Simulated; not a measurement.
Input:

Input:
```yaml
crystal:
  periodic: [false, false, false]
  atoms:
    - {symbol: C, position_ang: [0.11024116, 0.06590209, 0.32628565]}
    - {symbol: C, position_ang: [-0.13743074, -0.05229680, 1.54461501]}
    - {symbol: C, position_ang: [0.03000625, -0.00054766, -1.11925553]}
    - {symbol: H, position_ang: [0.00605369, 0.99817219, -1.56053825]}
    - {symbol: H, position_ang: [0.86832098, -0.56246323, -1.53665800]}
    - {symbol: H, position_ang: [-0.89127470, -0.51405474, -1.41267451]}
basis:
  gaussian:
    orbitals: cc-pVTZ-DK
magnetization: {spin_polarized: true, initial_magnetization: 1}
correlation: {method: ccsd_t, electrons: outside_noble_gas}
```

Question: Predict the final energy.

Answer: -115.75927 Eh (X2C-CCSD(T)/cc-pVTZ-DK). The basis has 132 functions. The molecule is the doublet 1-propynyl radical at a B3LYP-D3(BJ)/def2-TZVP geometry.

The unrestricted Hartree–Fock reference (-115.26322 Eh, <S²> = 0.84) is a saddle point with respect to orbital rotations, not the lowest solution found (-115.27458 Eh). It was taken because it gives the lowest CCSD energy of the five solutions compared. Its T1 diagnostic is 0.034, and the result depends on the choice: another of the solutions gives a CCSD(T) energy of -115.74577 Eh.

The molecule need not be the lowest isomer of its formula.
